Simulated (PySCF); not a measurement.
Gas-phase reaction: 6 SiHF₂ + 2 O₃ ⇌ 3 SiF₂(OH)₂ + 3 SiF₂

Method: PySCF energies plus ideal-gas RRHO corrections (1 bar). † marks an energy on the PBE0/def2-TZVP geometry and frequencies; other levels use their own. CCSD(T) freezes the core. Open shells (unrestricted): SiHF₂ (multiplicity 2); the rest are closed-shell singlets. No R ln 2 is added for the mirror-image form of SiF₂(OH)₂. SiHF₂, SiF₂(OH)₂: computed as isolated molecules; such fragments, hydroxides, amides, oligomers or adducts are transient or little studied in the gas. CCSD(T) isn't extrapolated to the basis-set limit; its ΔH°(298 K) is -2920.7 kJ in def2-SVP and -3080.3 kJ in def2-TZVPP. The harmonic model lacks anharmonicity and excited electronic states, which grow with temperature; levels with a mode under 35 cm⁻¹ are left out. Strong static correlation: O₃. Internal rotation in SiF₂(OH)₂ is treated as a harmonic vibration of one conformer, which makes the entropy rough. Warning, large T1 diagnostic: O₃ (CCSD(T)/def2-SVP†).

| level | ΔE electronic, kJ | ΔH°(298 K), kJ | ΔS°(298 K), J/K | ΔG°(1000 K), kJ |
|---|---|---|---|---|
| CCSD(T)/def2-SVP† | -2985 | -2921 | -361 | -2579 |
| PBE0/def2-SVP† | -2937 | -2872 | -361 | -2530 |
| PBE0/def2-TZVP | -3007 | -2943 | -361 | -2601 |
| r2SCAN/def2-TZVP† | -2940 | -2876 | -361 | -2534 |
| ωB97X-V/def2-TZVP† | -3107 | -3043 | -361 | -2701 |
ΔH° is lowest at ωB97X-V/def2-TZVP† and highest at PBE0/def2-SVP†. No reference value is set beside these.
